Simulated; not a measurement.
The molecule Cl$_{2}$, closed-shell singlet (the spin of the measured ground state).

| level | bond energy D_e (kcal/mol) | minus measured |
|---|---|---|
| SVWN5/def2-TZVPP | 82.95 | 24.97 |
| r2SCAN/def2-TZVPP | 59.21 | 1.24 |
| B97M-V/def2-TZVPP | 60.32 | 2.35 |
| B3LYP/def2-TZVPP | 55.28 | -2.69 |
| PBE0/def2-TZVPP | 59.41 | 1.44 |
| BHLYP/def2-TZVPP | 47.50 | -10.47 |
| CAM-B3LYP/def2-TZVPP | 54.32 | -3.65 |
| wB97X-V/def2-TZVPP | 58.36 | 0.39 |
| B2PLYP/def2-TZVPP | 54.91 | -3.06 |
| CCSD/aug-cc-pV(T+d)Z | 50.42 | -7.55 |
| CCSD/def2-TZVPP | 48.97 | -9.00 |
| CCSD/aug-cc-pV(Q+d)Z | 52.90 | -5.07 |
| CCSD/def2-QZVPP | 52.35 | -5.62 |
| CCSD/aug-cc-pV(5+d)Z | 53.99 | -3.98 |
| CCSD(T)/def2-TZVPP | 53.01 | -4.97 |
| CCSD(T)/aug-cc-pV(Q+d)Z | 57.45 | -0.52 |
| CCSD(T)/def2-QZVPP | 56.81 | -1.17 |
| CCSD(T)/aug-cc-pV(5+d)Z | 58.67 | 0.69 |
| CCSD(T)/CBS(def2-TZVPP, def2-QZVPP) | 59.05 | 1.08 |
| CCSD(T)/CBS(aug-cc-pV(Q+d)Z, aug-cc-pV(5+d)Z) | 59.79 | 1.81 |

Measured: 57.97 kcal/mol (measured D0 [from 0 K enthalpies of formation in NIST CCCBDB] plus the zero-point energy at CCSD(T)/CBS(aug-cc-pV(Q+d)Z, aug-cc-pV(5+d)Z); spin–orbit terms not removed).

The rows run from 47.50 (BHLYP/def2-TZVPP) to 82.95 kcal/mol (SVWN5/def2-TZVPP). From aug-cc-pV(Q+d)Z to aug-cc-pV(5+d)Z CCSD(T) changes by 1.22. The 9 functionals in def2-TZVPP without D3 or D4 span 35.44, from BHLYP to SVWN5.

D_e counts from the fitted minimum to each atom's lowest state at the same level, without counterpoise. The singlet is restricted.

Frozen-core correlation. CBS(a, b) extrapolates the correlation energy as X⁻³ and adds the Hartree–Fock energy of set b.

The values were computed with an electronic-structure code (Gaussian basis) for Hartree–Fock, density functionals and correlated methods.

The program is a first-principles code.
